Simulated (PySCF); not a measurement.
Donors bound to Al(F)3. Gas-phase values, no solvent. One relaxed conformer stands for each flexible species; it need not be the lowest. Strings in code marks are SMILES.

All values below come from B3LYP-D3(BJ)/def2-TZVP // B3LYP-D3(BJ)/def2-SVP run with PySCF 2.14.0. B3LYP has the VWN-RPA correlation part, as in Gaussian. Delta-SCF ions had no search for a lower state. Excitations are Tamm–Dancoff values on a coarser integration grid. The basis has no diffuse functions, so Rydberg states are missing or too high.

```
species                                    S1 excitation (TDA) (eV)  vertical ionisation energy (Delta-SCF) (eV)  T1 excitation (TDA) (eV)  S1 oscillator strength
-----------------------------------------  ------------------------  -------------------------------------------  ------------------------  ----------------------
adduct with NH3 ([Al(F)3(NH3)])                                8.21                                          [?]                      8.14                     [?]
free base NH3 (`N`)                                               –                                        11.03                         –                       –
adduct with O(CH3)2 ([Al(F)3(O(CH3)2)])                         [?]                                        11.88                      7.79                   0.017
adduct with pyridine ([Al(F)3(pyridine)])                      5.54                                        10.91                       [?]                     [?]
adduct with CH3CN                                              7.19                                        12.35                      6.37                   0.002
free base CH3CN (`CC#N`)                                       7.72                                        12.20                      6.32                   0.000
```

Task: Complete the blanks.

Result: 
- adduct with NH3 ([Al(F)3(NH3)]), vertical ionisation energy (Delta-SCF) (eV): 12.78
- adduct with NH3 ([Al(F)3(NH3)]), S1 oscillator strength: 0.000
- adduct with O(CH3)2 ([Al(F)3(O(CH3)2)]), S1 excitation (TDA) (eV): 8.22
- adduct with pyridine ([Al(F)3(pyridine)]), T1 excitation (TDA) (eV): 4.23
- adduct with pyridine ([Al(F)3(pyridine)]), S1 oscillator strength: 0.061
